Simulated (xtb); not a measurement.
**BPH5F (SMILES [BH3-][PH2+]F): GFN1-xTB**

What is the vertical singlet–triplet gap of BPH5F at GFN1-xTB? 

Program for the calculation: xtb 6.7.1.

11 further runs of the same task are left out: 11 set aside as unsound or not needed.

## 1. The molecule

BPH5F has 8 atoms, charge 0, and is taken as a singlet. SMILES: `[BH3-][PH2+]F`. The coordinates come from a GFN2-xTB relaxation.

Bond lengths: B1–P2 1.898 Å, P2–F3 1.617 Å, B1–H4 1.190 Å, B1–H5 1.190 Å, B1–H6 1.187 Å, P2–H7 1.396 Å, P2–H8 1.395 Å. Some angles: B1–P2–F3 111.9°, B1–P2–H7 125.3°, B1–P2–H8 125.4°, F3–P2–H7 95.1°, F3–P2–H8 95.1°, P2–B1–H4 104.6°, P2–B1–H5 104.5°, P2–B1–H6 105.6°, H7–P2–H8 96.7°, H4–B1–H5 114.0°.

## 2. Energy and forces at GFN1-xTB

in.coord

```
$coord angs
    -0.5251100     0.8746300    -0.4480000  B
     0.2880000    -0.6095200     0.4119900  P
     1.5292500    -1.1943900    -0.4427900  F
    -0.8970300     0.4470500    -1.4940900  H
     0.3457200     1.6803100    -0.5365300  H
    -1.4106600     1.2113000     0.2674600  H
     0.9834500    -0.5586100     1.6208100  H
    -0.3136200    -1.8507700     0.6211400  H
$end
```

Launch:

```bash
$ xtb in.coord --grad --json --gfn 1 --parallel 1 | tee xtb.out
```

The program printed:

```text
* xtb version 6.7.1
[...]
          :  # basis functions                  28          :
[...]
          :  # electrons                        20          :
[...]
          :  Hamiltonian                  GFN1-xTB          :
[...]
          :  net charge                          0          :
          :  unpaired electrons                  0          :
[...]
   *** convergence criteria satisfied after 11 iterations ***
[...]
         ::                     SUMMARY                     ::
         :::::::::::::::::::::::::::::::::::::::::::::::::::::
         :: total energy             -11.871614449360 Eh    ::
         :: gradient norm              0.019986073187 Eh/a0 ::
         :: HOMO-LUMO gap              5.211870497197 eV    ::
         ::.................................................::
         :: SCC energy               -11.941004405596 Eh    ::
         :: -> electrostatic           0.014882619946 Eh    ::
         :: repulsion energy           0.071302452354 Eh    ::
         :: dispersion energy         -0.001912496118 Eh    ::
         :: halogen bond corr.         0.000000000000 Eh    ::
         :: add. restraining           0.000000000000 Eh    ::
         :: total charge               0.000000000000 e     ::
         :::::::::::::::::::::::::::::::::::::::::::::::::::::
[...]
        10        2.0000           -0.4447423             -12.1021 (HOMO)
        11                         -0.2532096              -6.8902 (LUMO)
[...]
     #   Z sym  total        # sym  WBO       # sym  WBO       # sym  WBO
 ---------------------------------------------------------------------------
     1   5 B    3.610 --     6 H    0.892     4 H    0.890     5 H    0.890
                             2 P    0.801
     2  15 P    4.106 --     3 F    1.240     7 H    0.898     8 H    0.898
                             1 B    0.801
     3   9 F    1.331 --     2 P    1.240
     4   1 H    0.995 --     1 B    0.890
     5   1 H    0.995 --     1 B    0.890
     6   1 H    0.994 --     1 B    0.892
     7   1 H    0.998 --     2 P    0.898
     8   1 H    0.998 --     2 P    0.898
 ---------------------------------------------------------------------------
[...]
          | TOTAL ENERGY              -11.871614449360 Eh   |
          | GRADIENT NORM               0.019986073187 Eh/α |
          | HOMO-LUMO GAP               5.211870497197 eV   |
           -------------------------------------------------
[...]
```

Standard error:

```text
normal termination of xtb
```

It took 0.04 s on 1 thread of Intel Xeon Platinum 8488C (Sapphire Rapids), shared host.

## 3. The triplet

start.xyz

```xyz
8
start
B     -0.52511     0.87463    -0.44800
P      0.28800    -0.60952     0.41199
F      1.52925    -1.19439    -0.44279
H     -0.89703     0.44705    -1.49409
H      0.34572     1.68031    -0.53653
H     -1.41066     1.21130     0.26746
H      0.98345    -0.55861     1.62081
H     -0.31362    -1.85077     0.62114
```

Launch:

```bash
$ xtb start.xyz --grad --gfn 1 --uhf 2 > run.log 2> xtb.err
```

The program printed:

```text
* xtb version 6.7.1
[...]
          :  # basis functions                  28          :
[...]
          :  # electrons                        20          :
[...]
          :  Hamiltonian                  GFN1-xTB          :
[...]
          :  net charge                          0          :
          :  unpaired electrons                  2          :
[...]
   *** convergence criteria satisfied after 18 iterations ***
[...]
         ::                     SUMMARY                     ::
         :::::::::::::::::::::::::::::::::::::::::::::::::::::
         :: total energy             -11.642185520263 Eh    ::
         :: gradient norm              0.151208216787 Eh/a0 ::
         :: HOMO-LUMO gap              1.433154109914 eV    ::
         ::.................................................::
         :: SCC energy               -11.711575476499 Eh    ::
         :: -> electrostatic           0.013715345024 Eh    ::
         :: repulsion energy           0.071302452354 Eh    ::
         :: dispersion energy         -0.001912496118 Eh    ::
         :: halogen bond corr.         0.000000000000 Eh    ::
         :: add. restraining           0.000000000000 Eh    ::
         :: total charge              -0.000000000000 e     ::
         :::::::::::::::::::::::::::::::::::::::::::::::::::::
[...]
        11        1.0000           -0.2094608              -5.6997 (HOMO)
        12                         -0.1567934              -4.2666 (LUMO)
[...]
     #   Z sym  total        # sym  WBO       # sym  WBO       # sym  WBO
 ---------------------------------------------------------------------------
     1   5 B    3.240 --     6 H    0.904     4 H    0.817     5 H    0.817
                             2 P    0.600
     2  15 P    3.577 --     3 F    1.113     7 H    0.832     8 H    0.831
                             1 B    0.600
     3   9 F    1.249 --     2 P    1.113
     4   1 H    0.891 --     1 B    0.817
     5   1 H    0.892 --     1 B    0.817
     6   1 H    1.022 --     1 B    0.904
     7   1 H    0.950 --     2 P    0.832
     8   1 H    0.950 --     2 P    0.831
 ---------------------------------------------------------------------------
[...]
          | TOTAL ENERGY              -11.642185520263 Eh   |
          | GRADIENT NORM               0.151208216787 Eh/α |
          | HOMO-LUMO GAP               1.433154109914 eV   |
           -------------------------------------------------
[...]
```

Standard error:

```text
normal termination of xtb
```

Run time: 0.04 s. Hardware: 1 thread of Intel Xeon Platinum 8488C (Sapphire Rapids), shared host.

## 4. Outcome

Level: GFN1-xTB.

```
                                        quantity         value
                           singlet: total energy  -11.87161 Eh
                          singlet: dipole moment        3.40 D
                            singlet: HOMO energy     -12.10 eV
                            singlet: LUMO energy      -6.89 eV
                          singlet: HOMO–LUMO gap       5.21 eV
                      singlet: dispersion energy  -5.02 kJ/mol
               singlet: largest force on an atom    0.811 eV/Å
                           triplet: total energy  -11.64219 Eh
                          triplet: dipole moment        0.76 D
            triplet: HOMO energy (partly filled)      -5.70 eV
                            triplet: LUMO energy      -4.27 eV
                      triplet: dispersion energy  -5.02 kJ/mol
               triplet: largest force on an atom    6.137 eV/Å
vertical energy of the triplet above the singlet      6.243 eV
```

The method runs without spin polarisation, so open shells lack the exchange term that lowers high spin: such gaps come out too high and can have the wrong sign. The largest force (singlet) is 0.81 eV/Å: the shape isn't a stationary point for this species at this level. At this shape the triplet lies 6.24 eV (602 kJ/mol) above the singlet. Mulliken charges (singlet) run from -0.18 on F3 to +0.21 on P2. Mulliken charges (triplet) run from -0.23 on F3 to +0.13 on B1.
